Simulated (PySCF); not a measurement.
Bonds (- single, = double, # triple, : aromatic): C1-C2 1.513 Å, C2-Cl3 1.794 Å, C2-C4 1.505 Å, C4=C5 1.330 Å, C5-C6 1.505 Å, C6-C2 1.555 Å. C1 carries H7, H8, H9; C4 carries H10; C5 carries H11; C6 carries H12, H13. Stereochemistry as in C[C@]1(Cl)C=CC1. H13 is pro-R; H12 is pro-S.

Geometry: GFN2-xTB; GIAO absolute shieldings from PySCF 2.14, gas phase, non-relativistic, averaged over equivalent atoms.

At BP86/6-31G (72 basis functions, 9.8 s wall time on 1 thread of an Intel Xeon Platinum 8488C, shared host):
```csv
atoms,σ (ppm)
C4,58.7
C5,67.7
C2,124.3
C6,145.7
C1,166.5
Cl3,735.6
H10,26.38
H11,26.50
H13,29.68
H12,29.89
H7/H8/H9,31.09
```

**Question.** What do these become at PBE0/pcSseg-1?

**Answer.** 
```json
{"atoms": "C4", "σ at PBE0/pcSseg-1": "33.3", "change": "-25.4"}
{"atoms": "C5", "σ at PBE0/pcSseg-1": "42.2", "change": "-25.5"}
{"atoms": "C2", "σ at PBE0/pcSseg-1": "115.3", "change": "-9.0"}
{"atoms": "C6", "σ at PBE0/pcSseg-1": "135.3", "change": "-10.4"}
{"atoms": "C1", "σ at PBE0/pcSseg-1": "155.6", "change": "-10.9"}
{"atoms": "Cl3", "σ at PBE0/pcSseg-1": "726.7", "change": "-8.9"}
{"atoms": "H10", "σ at PBE0/pcSseg-1": "25.27", "change": "-1.11"}
{"atoms": "H11", "σ at PBE0/pcSseg-1": "25.28", "change": "-1.22"}
{"atoms": "H13", "σ at PBE0/pcSseg-1": "28.66", "change": "-1.02"}
{"atoms": "H12", "σ at PBE0/pcSseg-1": "28.92", "change": "-0.97"}
{"atoms": "H7/H8/H9", "σ at PBE0/pcSseg-1": "29.98", "change": "-1.11"}
```

The largest change is at C5 (alkene CH). Cost: 144 basis functions, 14 s wall time on 1 thread of an Arm Neoverse V1, shared host. The order of the carbon signals is the same at both levels.

Carbons that carry Cl, above all several Cl atoms, come out too deshielded, partly because spin–orbit coupling is missing.
